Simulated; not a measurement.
Reaction: C3H4 (SMILES C1=CC1) → C3H4 (SMILES CC#C)
Each species at its own B3LYP-D3(BJ)/def2-TZVP minimum.

Total energies in hartree. UHF or UKS for unpaired electrons; spin-orbit terms are left out. Correlated methods leave the cores frozen. No relativity.

```tsv
species	HF/cc-pVTZ	CCSD(T)/cc-pVTZ	HF/cc-pVQZ	CCSD(T)/cc-pVQZ	CCSD(T)/cc-pVDZ	CCSDT(Q)/cc-pVDZ
1: C3H4 (SMILES C1C=C1)	-115.86553	-116.39771	-115.87301	-116.43128	-116.27859	-116.28030
2: C3H4 (SMILES C#CC)	-115.90848	-116.43512	-115.91599	-116.46867	-116.31489	-116.31674
```

Problem. Work out the isomerisation energy (enthalpy at 298 K, B3LYP-D3(BJ) rigid-rotor harmonic-oscillator terms) in kcal/mol: take Hartree-Fock from cc-pVQZ, extrapolate the CCSD(T) correlation energy as X^-3 (X = 3, 4), and add CCSDT(Q) - CCSD(T) in cc-pVDZ. The further terms named in the bracket sum to +0.00026 hartree. 1 hartree = 627.51 kcal/mol.

Solution. 
Species 1: correlation (64·(-0.55827) - 27·(-0.53218))/37 = -0.57731; step -0.00171; E1 = -115.87301 + (-0.57731) + (-0.00171) = -116.45203
Species 2: correlation (64·(-0.55268) - 27·(-0.52664))/37 = -0.57168; step -0.00185; E2 = -115.91599 + (-0.57168) + (-0.00185) = -116.48952
-1·E1 +1·E2 +0.00026 = -0.03723 hartree = -23.4 kcal/mol. From measured enthalpies of formation at 298 K: -23.4 kcal/mol (Active Thermochemical Tables 1.112 (ions: stationary electron), as tabulated in the package chemicals). The calculations leave out spin-orbit terms. The composite differs from it by +0.1 kcal/mol; core, relativistic and spin-orbit terms are not in it.
